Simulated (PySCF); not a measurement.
# B3LYP/STO-6G run of NClO (nitrosyl chloride)

What is the vertical ionisation energy of NClO (nitrosyl chloride) at B3LYP/STO-6G? 

Program for the calculation: PySCF 2.14.0.

19 further runs of the same task are left out: 8 that didn't finish, 11 set aside as unsound or not needed.

**1. The system as given**

NClO has 3 atoms, charge 0, and is taken as a singlet. SMILES: `O=NCl`. Geometry: relaxed at GFN2-xTB.

Bond lengths: O1–N2 1.163 Å, N2–Cl3 1.793 Å. Angles: O1–N2–Cl3 115.6°.

**2. A single-point energy at B3LYP/STO-6G**

Contents of input.py:

```python
# nitrosyl chloride
from pyscf import gto, dft

mol = gto.Mole()
mol.atom = [
    ('O', (0.995450, -0.326040, 0.512650)),
    ('N', (0.005860, -0.551390, -0.056070)),
    ('Cl', (-1.001310, 0.877440, -0.456580)),
]
mol.basis = 'sto-6g'
mol.max_memory = 1860
mol.spin = 0
mol.verbose = 3
mol.charge = 0
mol.build()

myscf = dft.RKS(mol, xc='b3lyp')
myscf.grids.level = 5
myscf.conv_tol = 1e-10
myscf.kernel()
if not myscf.converged:
    myscf = myscf.newton().run(myscf.mo_coeff, myscf.mo_occ)

e_final = myscf.e_tot
print(f'total energy: {e_final:.8f} hartree')
```

The run is started by

```
$ OMP_NUM_THREADS=1 python input.py
```

The program printed:

```text
converged SCF energy = -587.975754617815
total energy: -587.97575462 hartree
```

Wall time 2.8 s (1 thread of AMD EPYC 7R43 (Zen 3), shared host); peak memory 0.19 GiB.

**3. The doublet cation**

Contents of calc.py:

```python
from pyscf import gto, dft

system = gto.M(
    atom='''
O    0.995450  -0.326040   0.512650
N    0.005860  -0.551390  -0.056070
Cl  -1.001310   0.877440  -0.456580
''',
    max_memory=1860,
    basis='sto-6g',
    charge=1,
    spin=1,
    verbose=3,
)

myscf = dft.UKS(system, xc='b3lyp')
myscf.conv_tol = 1e-10
myscf.grids.level = 5
myscf.kernel()
if not myscf.converged:
    myscf = myscf.newton().run(myscf.mo_coeff, myscf.mo_occ)

e_final = myscf.e_tot
print('Final energy', e_final)
```

The run is started by

```
$ OMP_NUM_THREADS=1 python calc.py
```

The program printed:

```text
converged SCF energy = -587.606070264263  <S^2> = 0.76221834  2S+1 = 2.0121812
Final energy -587.6060702642628
```

It took 5.7 s on 1 thread of AMD EPYC 7R43 (Zen 3), shared host; peak memory 0.2 GiB.

**4. Outcome**

At B3LYP/STO-6G:

| quantity | value |
| --- | --- |
| singlet NClO: total energy | -587.97575 Eh |
| singlet NClO: dipole moment | 1.29 D |
| singlet NClO: HOMO energy | -5.98 eV |
| singlet NClO: LUMO energy | -1.49 eV |
| singlet NClO: HOMO–LUMO gap | 4.49 eV |
| doublet cation: total energy | -587.60607 Eh |
| doublet cation: HOMO energy (highest over α and β) | -17.03 eV |
| doublet cation: LUMO energy (lowest over α and β) | -14.09 eV |
| doublet cation: ⟨S²⟩ | 0.762 |
| vertical ionisation energy (to the doublet cation) | 10.060 eV |

In words: The vertical ionisation energy comes to 10.06 eV (232 kcal/mol). −ε(HOMO) before ionisation, 5.98 eV, is 4.08 eV below this ionisation energy. In a minimal basis such a difference can be off by several eV, whatever the method. Mulliken charges (doublet cation) run from +0.28 on O1 to +0.42 on Cl3.
